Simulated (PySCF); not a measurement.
Gas-phase reaction: 4 CH₃Cl + C₄H₈ (1-butene) = 4 Cl + 2 C₄H₁₀ (isobutane)

Method: PySCF energies (xtb for GFN2) plus ideal-gas RRHO corrections (1 bar). The comparison is the NASA 1993 polynomial table, which mixes measured and estimated data. S°(298 K) at PBE0/def2-TZVP differs from the NASA 1993 table for C₄H₈ (1-butene) (-15 J/mol/K); whether the harmonic model or the table's entry is off was not settled. † marks an energy on the PBE0/def2-TZVP geometry and frequencies; other levels use their own. CCSD(T) freezes the core. 6-31G* has spherical d functions here. Open shells (unrestricted): Cl (multiplicity 2, electronic degeneracy 6); the rest are closed-shell singlets. GFN2 has no spin-polarisation term. Spin-orbit splitting is ignored; it lowers the true energy and changes the entropy of Cl. B3LYP is the form with VWN-RPA correlation. CCSD(T) isn't extrapolated to the basis-set limit. The harmonic model lacks anharmonicity and excited electronic states, which grow with temperature; levels with a mode under 35 cm⁻¹ are left out. Internal rotation in C₄H₈ (1-butene), C₄H₁₀ (isobutane) is treated as a harmonic vibration of one conformer, which makes the entropy rough.

```
level               ΔH°(298 K), kJ  minus table  ΔG°(1200 K), kJ
------------------  --------------  -----------  ---------------
table                        543.6            -            507.1
B3LYP/6-31G*                 514.0        -29.6            461.4
B3LYP/def2-TZVP†             545.3          1.7            488.7
CCSD(T)/def2-SVP†            397.4       -146.2            340.7
GFN2-xTB                     499.3        -44.3            448.5
HF/def2-TZVP†                281.4       -262.2            224.8
PBE/def2-SVP                 556.3         12.7            503.5
PBE/def2-TZVP†               605.3         61.7            548.7
PBE0/def2-TZVP               557.3         13.7            500.7
LDA/def2-TZVP†               697.8        154.2            641.1
ωB97X-V/def2-TZVP†           547.9          4.3            491.2
```
